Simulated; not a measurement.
Input (RPA@PBE/cc-pVTZ):

Input:
```yaml
crystal:
  periodic: [false, false, false]
  atoms:
    - {symbol: C, position_ang: [0.01091998, 0.21658882, 0.95978002]}
    - {symbol: C, position_ang: [-0.00015083, 0.23216616, -0.35161891]}
    - {symbol: F, position_ang: [0.00546660, -0.79615711, 1.78204925]}
    - {symbol: F, position_ang: [0.00746909, 1.34330003, -1.06320299]}
    - {symbol: F, position_ang: [-0.02011512, -0.84631291, -1.12428700]}
basis:
  gaussian:
    orbitals: cc-pVTZ
hamiltonian:
  xc: pbe
magnetization: {spin_polarized: true, initial_magnetization: 1}
correlation: {method: rpa, electrons: outside_noble_gas}
```

Output:

```
WARN dft: RAYON_NUM_THREADS=4 ignored (pool sized by the plan → 4); use --threads N
Functional definition: PBE
integrals: 0.17 GiB planned
950 factors; integrals over basis functions are off by at most 5.6e-4 eV
mean field: 0.56 GiB planned
mean field evaluation 1: about -10211.9699 eV, gradient 2.6e1 eV
mean field evaluation 2: about -10211.9624 eV, gradient 2.6e1 eV
mean field evaluation 4: about -10214.1289 eV, gradient 1.0e1 eV
mean field evaluation 8: about -10214.4139 eV, gradient 3.8e-1 eV
mean field evaluation 16: about -10214.4145 eV, gradient 2.2e-4 eV
mean field evaluation 32: about -10213.2135 eV, gradient 1.4e0 eV
mean field -10214.41445457 eV, -375.3728076268 hartree, gradient 3.2e-6 eV, S^2 0.757653; 6 other end points of the search recorded, 0 dependent functions left out
5 core orbitals not correlated
reference -10176.89361654 eV, -373.9939422615 hartree; 15, 14 occupied and 130, 131 virtual orbitals, 950 factors
Total energy: -10219.05910198 eV, -375.5434952708 hartree
```
